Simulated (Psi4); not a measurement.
**USCAN/cc-pVTZ (Coulomb fitting set, sweep point 1) run of BSiH4 (SMILES [BH][SiH3])**

What is the vertical ionisation energy of BSiH4 at USCAN/cc-pVTZ (Coulomb fitting set, sweep point 1)? 

The results are computed with Psi4 1.11.

4 further runs of the same task are left out: 4 that didn't finish.

### 1 The system as given

BSiH4 has 6 atoms, charge 0, and is taken as a doublet. As SMILES, `[BH][SiH3]`. Geometry: relaxed at GFN2-xTB.

Bond lengths: B1–Si2 1.908 Å, B1–H3 1.158 Å, Si2–H4 1.483 Å, Si2–H5 1.476 Å, Si2–H6 1.476 Å. Angles: B1–Si2–H4 119.8°, B1–Si2–H5 111.1°, B1–Si2–H6 111.7°, Si2–B1–H3 148.3°, H4–Si2–H5 103.5°, H4–Si2–H6 103.4°, H5–Si2–H6 106.3°.

### 2 The energy at USCAN/cc-pVTZ (Coulomb fitting set, sweep point 1)

Contents of calc.inp:

```
memory 1.6 GB

molecule {
  0 2
  B      0.938510    -0.830080     0.651420
  Si    -0.268720     0.378400    -0.198310
  H      1.206890    -1.921260     0.929580
  H     -1.511470    -0.138420    -0.820190
  H      0.392690     1.102720    -1.300860
  H     -0.757900     1.408630     0.738360
  symmetry c1
}

set basis cc-pVTZ
set reference uks
set puream true
set scf_type df
set dft_radial_points 99
set dft_spherical_points 590
set df_basis_scf def2-universal-jfit
set maxiter 150

energy("scan")
```

Command:

```console
$ psi4 -n 1 calc.inp calc.out
```

calc.out:

```text
[...]
  Running in c1 symmetry.
[...]
  Nuclear repulsion =   43.128188468135626
[...]
  Multiplicity = 2
[...]
  Nalpha       = 12
  Nbeta        = 11
[...]
    Number of basis functions: 120
[...]
   @DF-UKS iter   1:  -316.55651106692790   -3.89523e-01   3.12983e-03 DIIS/ADIIS
[...]
   @DF-UKS iter   8:  -316.64240822235513   -4.10570e-08   5.91050e-07 DIIS
[...]
   @S^2 Observed:                7.560655067E-01
[...]
    Orbital Energies [Eh]
    ---------------------
    Alpha Occupied:
       1A    -65.839297     2A     -6.677841     3A     -5.194574
       4A     -3.537353     5A     -3.537252     6A     -3.535935
       7A     -0.535690     8A     -0.448673     9A     -0.331743
      10A     -0.329204    11A     -0.314808    12A     -0.188011
    Alpha Virtual:
      13A     -0.133524    14A      0.037288    15A      0.046022
      16A      0.053317    17A      0.066284    18A      0.139601
      19A      0.148744    20A      0.177311    21A      0.179055
      22A      0.212316    23A      0.223386    24A      0.229051
      25A      0.235779    26A      0.255072    27A      0.304508
[...]
  @DF-UKS Final Energy:  -316.64240822235513
   => Energetics <=
    Nuclear Repulsion Energy =             43.1281884681356260
    One-Electron Energy =                -521.9325932294484574
    Two-Electron Energy =                 188.5864934553827084
    DFT Exchange-Correlation Energy =     -26.4244969164250065
    Empirical Dispersion Energy =           0.0000000000000000
    VV10 Nonlocal Energy =                  0.0000000000000000
    Total Energy =                       -316.6424082223551295
[...]
 Multipole Moments:
 ------------------------------------------------------------------------------------
     Multipole            Electronic (a.u.)      Nuclear  (a.u.)        Total (a.u.)
 ------------------------------------------------------------------------------------
 L = 1.  Multiply by 2.5417464519 to convert [e a0] to [Debye]
 Dipole X            :          1.7193468           -1.6689275            0.0504193
 Dipole Y            :         -1.2935089            1.0986190           -0.1948898
 Dipole Z            :          1.1771758           -1.1267739            0.0504018
 Magnitude           :                                                    0.2075199
[...]
```

Wall time 60 s (1 thread of AMD EPYC 7R43 (Zen 3), shared host); peak memory 1.2 GiB.

### 3 The singlet cation

Contents of job.inp:

```
memory 1.6 GB

molecule m {
  1 1
  B      0.938510    -0.830080     0.651420
  Si    -0.268720     0.378400    -0.198310
  H      1.206890    -1.921260     0.929580
  H     -1.511470    -0.138420    -0.820190
  H      0.392690     1.102720    -1.300860
  H     -0.757900     1.408630     0.738360
  symmetry c1
}

set basis cc-pVTZ
set puream true
set scf_type df
set dft_radial_points 99
set dft_spherical_points 590
set df_basis_scf def2-universal-jfit

e_tot = energy('scan')
print_variables()
```

Command:

```console
$ psi4 -i job.inp -o job.out -n 1
```

job.out:

```text
[...]
  Running in c1 symmetry.
[...]
  Nuclear repulsion =   43.128188468135626
[...]
  Multiplicity = 1
[...]
  Nalpha       = 11
  Nbeta        = 11
[...]
    Number of basis functions: 120
[...]
   @DF-RKS iter   1:  -316.28545436785566   -1.18466e-01   2.53739e-03 ADIIS/DIIS
[...]
   @DF-RKS iter   8:  -316.33488486158149   -3.20293e-07   4.95504e-07 DIIS
[...]
    Orbital Energies [Eh]
    ---------------------
    Doubly Occupied:
       1A    -66.073013     2A     -7.022068     3A     -5.429895
       4A     -3.773011     5A     -3.771642     6A     -3.771472
       7A     -0.784139     8A     -0.701895     9A     -0.585558
      10A     -0.544654    11A     -0.539364
[...]
  @DF-RKS Final Energy:  -316.33488486158149
   => Energetics <=
    Nuclear Repulsion Energy =             43.1281884681356260
    One-Electron Energy =                -516.2137422977594952
    Two-Electron Energy =                 182.8700271704577744
    DFT Exchange-Correlation Energy =     -26.1193582024153841
    Empirical Dispersion Energy =           0.0000000000000000
    VV10 Nonlocal Energy =                  0.0000000000000000
    Total Energy =                       -316.3348848615814859
[...]
 Multipole Moments:
 ------------------------------------------------------------------------------------
     Multipole            Electronic (a.u.)      Nuclear  (a.u.)        Total (a.u.)
 ------------------------------------------------------------------------------------
 L = 1.  Multiply by 2.5417464519 to convert [e a0] to [Debye]
 Dipole X            :          2.5033491           -1.6689275            0.8344216
 Dipole Y            :         -1.9423151            1.0986190           -0.8436960
 Dipole Z            :          1.7169956           -1.1267739            0.5902217
 Magnitude           :                                                    1.3253090
[...]
```

Run time: 40 s. Hardware: 1 thread of AMD EPYC 7R43 (Zen 3), shared host; peak memory 1.2 GiB.

### 4 Results

At USCAN/cc-pVTZ (Coulomb fitting set, sweep point 1):

| quantity | value |
| --- | --- |
| doublet BSiH4: total energy | -316.64241 Eh |
| doublet BSiH4: dipole moment | 0.53 D |
| doublet BSiH4: HOMO energy (highest over α and β) | -5.12 eV |
| doublet BSiH4: LUMO energy (lowest over α and β) | -3.63 eV |
| doublet BSiH4: ⟨S²⟩ | 0.756 |
| singlet cation: total energy | -316.33488 Eh |
| singlet cation: HOMO energy | -14.68 eV |
| singlet cation: LUMO energy | -11.18 eV |
| singlet cation: HOMO–LUMO gap | 3.50 eV |
| vertical ionisation energy (to the singlet cation) | 8.368 eV |

In words: Removing an electron at fixed nuclei costs 8.37 eV (193 kcal/mol). Only the singlet of the ionised species was computed; a triplet could lie lower.
